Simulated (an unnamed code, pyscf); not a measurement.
`[SiH3+]` + `[OH2]` -> `[SiH3+]` + `[OH2]`, a four-centre exchange on the singlet surface: H–Si, H–O broken, H–Si, H–O formed. PySCF, gas phase, ωB97X-D3(BJ)/def2-SVP geometries. Wave-function energies: unnamed code, frozen core, RHF or UHF references. In kJ/mol, from the separated reactants.

```json
[
 {"level": "ωB97X-D3(BJ)/def2-TZVP", "barrier": "431.33", "reaction energy": "0.00"},
 {"level": "r²SCAN/def2-TZVP", "barrier": "360.60", "reaction energy": "0.00"},
 {"level": "CCSD(T)/cc-pV(D+d)Z", "barrier": "390.14", "reaction energy": "0.00"},
 {"level": "CCSDT(Q)/cc-pV(D+d)Z", "barrier": "___", "reaction energy": "0.00"},
 {"level": "CCSD(T)/cc-pV(T+d)Z", "barrier": "375.67", "reaction energy": "0.00"},
 {"level": "CCSD(T)/cc-pV(Q+d)Z", "barrier": "___", "reaction energy": "0.00"}
]
```

Q: What belongs in the gaps?

A: 
- CCSDT(Q)/cc-pV(D+d)Z, barrier: 385.16
- CCSD(T)/cc-pV(Q+d)Z, barrier: 378.15

In cc-pV(D+d)Z, going from CCSD(T) to CCSDT(Q) shifts the barrier by -4.98 and the reaction energy by 0.00 kJ/mol. With HF in the quadruple-zeta basis and the correlation energy extrapolated as X⁻³ from X = 3, 4, CCSD(T) gives 378.16 and 0.00; adding the double-zeta shift gives ΔE‡ = 373.17 and ΔE = 0.00 kJ/mol, without core correlation, relativity or geometry relaxation at these levels. On the reactant side the descent ends in an adduct with a O–Si contact, 256.21 kJ/mol under the separated species and 687.53 kJ/mol under the saddle at ωB97X-D3(BJ)/def2-TZVP. On the product side the descent ends in an adduct with a O–Si contact, 256.21 kJ/mol under the separated species and 687.54 kJ/mol under the saddle at ωB97X-D3(BJ)/def2-TZVP. The same reactants have a lower exit, to HO⁺=SiH₂ + H₂ (barrier -67.30 kJ/mol at ωB97M-D3(BJ), against +412.43 kJ/mol here). This is the saddle that the search found; another between the same sides may lie lower. One closed-shell reference is unstable to symmetry breaking; treat the single-reference values with care.
